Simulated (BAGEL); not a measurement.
**BFH5Si− (SMILES [BH3-][SiH2]F) at B3LYP/6-311+G(d,p) (density fitting with qzvpp-jkfit)**

What is the energy change on altering one bond length of BFH5Si− at B3LYP/6-311+G** (density fitting with qzvpp-jkfit)? 

The results are computed with BAGEL 1.2.2.

### Step 1. The molecule

BFH5Si−: 8 atoms, total charge -1, spin state singlet. SMILES: `[BH3-][SiH2]F`. The shape comes from GFN2-xTB, which is rough for such elements, and wasn't checked as a minimum.

Bond lengths: B1–Si2 1.959 Å, Si2–F3 1.676 Å, B1–H4 1.229 Å, B1–H5 1.225 Å, B1–H6 1.225 Å, Si2–H7 1.499 Å, Si2–H8 1.499 Å. Some angles: B1–Si2–F3 117.8°, B1–Si2–H7 122.1°, B1–Si2–H8 122.1°, F3–Si2–H7 95.2°, F3–Si2–H8 95.2°, Si2–B1–H4 109.4°, Si2–B1–H5 111.8°, Si2–B1–H6 111.9°, H7–Si2–H8 98.2°, H4–B1–H5 107.7°.

### Step 2. A single-point energy at B3LYP/6-311+G(d,p) (density fitting with qzvpp-jkfit)

File calc.json:

```json
{ "bagel" : [

{
  "title" : "molecule",
  "basis" : "6-311+gss.json",
  "df_basis" : "qzvpp-jkfit",
  "angstrom" : true,
  "geometry" : [
    { "atom" : "B", "xyz" : [   -0.740770,    0.722610,   -0.406720 ] },
    { "atom" : "Si", "xyz" : [    0.517920,   -0.591180,    0.319790 ] },
    { "atom" : "F", "xyz" : [    2.138100,   -0.167390,    0.389040 ] },
    { "atom" : "H", "xyz" : [   -1.878770,    0.258760,   -0.374290 ] },
    { "atom" : "H", "xyz" : [   -0.486140,    1.000820,   -1.571800 ] },
    { "atom" : "H", "xyz" : [   -0.743710,    1.760960,    0.242560 ] },
    { "atom" : "H", "xyz" : [    0.441300,   -1.066560,    1.738920 ] },
    { "atom" : "H", "xyz" : [    0.752070,   -1.918020,   -0.337500 ] }
  ]
},
{
  "title" : "ks",
  "xc_func" : "b3lyp",
  "charge" : -1
},
{
  "title" : "print",
  "file" : "orbitals.molden",
  "orbitals" : true
}

]}
```

The basis set 6-311+G** is read from a file made from the Basis Set Exchange's data (not shown).

Started as:

```sh
$ BAGEL_NUM_THREADS=1 BAGEL calc.json > calc.out
```

Standard output:

```text
* using 1 threads per process

  ===============================================================
  ===============================================================

  *** Geometry ***

  { "atom" : "B", "xyz" : [     -1.399852,      1.365535,     -0.768589 ] },
  { "atom" : "Si", "xyz" : [      0.978727,     -1.117168,      0.604316 ] },
  { "atom" : "F", "xyz" : [      4.040423,     -0.316321,      0.735179 ] },
  { "atom" : "H", "xyz" : [     -3.550361,      0.488986,     -0.707306 ] },
  { "atom" : "H", "xyz" : [     -0.918671,      1.891276,     -2.970272 ] },
  { "atom" : "H", "xyz" : [     -1.405408,      3.327732,      0.458372 ] },
  { "atom" : "H", "xyz" : [      0.833936,     -2.015506,      3.286083 ] },
  { "atom" : "H", "xyz" : [      1.421206,     -3.624533,     -0.637783 ] },

  Number of auxiliary basis functions:      370

  Since a DF basis is specified, we compute 2- and 3-index integrals:
    o Being stored without compression. Storage requirement is 0.032 GB

  Number of basis functions:      104
  Number of electrons      :       33

    * METHOD: MOLECULE                             0.25

  *** Kohn-Sham DFT ***

    * Removing 13281 points whose weight is below 1.00e-10
    * Grid points: 105967

  === Nuclear Repulsion ===
   102.6696316984

       - DIIS with orbital gradients will be used.

  === KS iteration (b3lyp / 6-311+gss.json) ===
      0       -313.00099823          0.29649062           0.55
      1       -252.68678140          0.17488195           0.53
      2       -320.64063666          0.25574714           0.53
      3       -389.22821384          0.15601179           0.53
      4       -399.82059212          0.12074955           0.53
      5       -403.91701237          0.12575208           0.53
      6       -403.36777447          0.12405072           0.52
      7       -358.46490271          0.16430361           0.53
      8       -409.92144830          0.09682796           0.53
      9       -417.10938937          0.02389783           0.53
     10       -417.23714592          0.01884611           0.53
     11       -417.33913269          0.00690693           0.53
     12       -417.34474218          0.00686949           0.53
     13       -417.36107040          0.00147185           0.53
     14       -417.36179874          0.00029635           0.53
     15       -417.36183622          0.00006470           0.53
     16       -417.36183765          0.00002017           0.53
     17       -417.36183779          0.00000548           0.53
     18       -417.36183780          0.00000236           0.53
     19       -417.36183780          0.00000159           0.52
     20       -417.36183780          0.00000007           0.52
     21       -417.36183780          0.00000002           0.52
     22       -417.36183780          0.00000000           0.52
    * SCF iteration converged.

    * Permanent dipole moment:
           (   -0.903416,     0.812066,    -0.468086) a.u.

    * METHOD: KS                                  13.03

    * METHOD: PRINT                                0.04

  ===============================================================
```

Wall time 14 s (1 thread of Arm Neoverse N1, shared host); peak memory 0.49 GiB.

### Step 3. The distorted shape at the same level

File input.json:

```json
{ "bagel": [

{
  "title": "molecule",
  "basis": "6-311+gss.json",
  "df_basis": "qzvpp-jkfit",
  "angstrom": "true",
  "geometry": [
    { "atom": "B", "xyz": [      -1.021756,       2.314850,       0.382044 ] },
    { "atom": "Si", "xyz": [       0.236934,       1.001060,       1.108554 ] },
    { "atom": "F", "xyz": [       1.857114,       1.424850,       1.177804 ] },
    { "atom": "H", "xyz": [      -2.159756,       1.851000,       0.414474 ] },
    { "atom": "H", "xyz": [      -0.767126,       2.593060,      -0.783036 ] },
    { "atom": "H", "xyz": [      -1.024696,       3.353200,       1.031324 ] },
    { "atom": "H", "xyz": [       0.160314,       0.525680,       2.527684 ] },
    { "atom": "H", "xyz": [       0.752070,      -1.918020,      -0.337500 ] }
  ]
},

{
  "title": "ks",
  "xc_func": "b3lyp",
  "charge": -1
},

{
  "title": "print",
  "file": "orbitals.molden",
  "orbitals": "true"
}

]}
```

The basis set 6-311+G** is read from a file made from the Basis Set Exchange's data (not shown).

Started as:

```sh
$ BAGEL_NUM_THREADS=1 BAGEL input.json > input.out
```

Standard output:

```text
* using 1 threads per process

  ===============================================================
  ===============================================================

  *** Geometry ***

  { "atom" : "B", "xyz" : [     -1.930839,      4.374433,      0.721959 ] },
  { "atom" : "Si", "xyz" : [      0.447740,      1.891729,      2.094863 ] },
  { "atom" : "F", "xyz" : [      3.509437,      2.692576,      2.225727 ] },
  { "atom" : "H", "xyz" : [     -4.081347,      3.497883,      0.783242 ] },
  { "atom" : "H", "xyz" : [     -1.449658,      4.900173,     -1.479724 ] },
  { "atom" : "H", "xyz" : [     -1.936395,      6.336630,      1.948920 ] },
  { "atom" : "H", "xyz" : [      0.302950,      0.993391,      4.776630 ] },
  { "atom" : "H", "xyz" : [      1.421206,     -3.624533,     -0.637783 ] },

  Number of auxiliary basis functions:      370

  Since a DF basis is specified, we compute 2- and 3-index integrals:
    o Being stored without compression. Storage requirement is 0.032 GB

  Number of basis functions:      104
  Number of electrons      :       33

    * METHOD: MOLECULE                             0.24

  *** Kohn-Sham DFT ***

    * Removing 12205 points whose weight is below 1.00e-10
    * Grid points: 107043

  === Nuclear Repulsion ===
    98.6615313484

       - DIIS with orbital gradients will be used.

  === KS iteration (b3lyp / 6-311+gss.json) ===
      0       -311.73069860          0.29258327           0.55
      1       -261.51558128          0.17551295           0.53
      2       -319.35375400          0.25153911           0.54
      3       -387.89449728          0.14899208           0.53
      4       -400.68046627          0.11646581           0.53
      5       -405.52222995          0.12193512           0.53
      6       -404.38505497          0.13491407           0.53
      7       -361.77477465          0.15778395           0.53
      8       -407.52732449          0.10259848           0.53
      9       -416.59477795          0.02997667           0.53
     10       -416.34783912          0.04769515           0.53
     11       -417.14799139          0.01010006           0.53
     12       -416.87617152          0.01869908           0.53
     13       -417.24030102          0.00201351           0.53
     14       -417.24168210          0.00042165           0.53
     15       -417.24176745          0.00010738           0.53
     16       -417.24177101          0.00005335           0.53
     17       -417.24177273          0.00002858           0.53
     18       -417.24177211          0.00003643           0.53
     19       -417.24177299          0.00000271           0.53
     20       -417.24177300          0.00000109           0.53
     21       -417.24177300          0.00000017           0.53
     22       -417.24177300          0.00000004           0.53
     23       -417.24177300          0.00000002           0.53
     24       -417.24177300          0.00000001           0.53
    * SCF iteration converged.

    * Permanent dipole moment:
           (   -0.345953,    -1.609704,    -1.464286) a.u.

    * METHOD: KS                                  14.14

    * METHOD: PRINT                                0.05

  ===============================================================
```

Run time: 15 s. Hardware: 1 thread of Arm Neoverse N1, shared host; peak memory 0.49 GiB.

### Step 4. Outcome

At B3LYP/6-311+G** (density fitting with qzvpp-jkfit):

```
                                                          quantity          value
                                         first shape: total energy  -417.36184 Eh
                                          first shape: HOMO energy       -2.30 eV
                                          first shape: LUMO energy        3.82 eV
                                        first shape: HOMO–LUMO gap        6.12 eV
                                     distorted shape: total energy  -417.24177 Eh
                                      distorted shape: HOMO energy       -1.34 eV
                                      distorted shape: LUMO energy        1.23 eV
                                    distorted shape: HOMO–LUMO gap        2.57 eV
energy change with the Si2–H8 bond stretched from 1.499 to 3.298 Å       3.267 eV
```

**Reading.** One bond (distorted shape) is far stretched, which a spin-restricted single reference describes badly; a broken-symmetry solution may lie lower. With the Si2–H8 bond stretched from 1.499 to 3.298 Å the energy rises by 3.27 eV (315 kJ/mol). The first shape isn't relaxed at this level, so the change isn't measured from a minimum. A restricted reference can't describe the breaking bond well at this length.
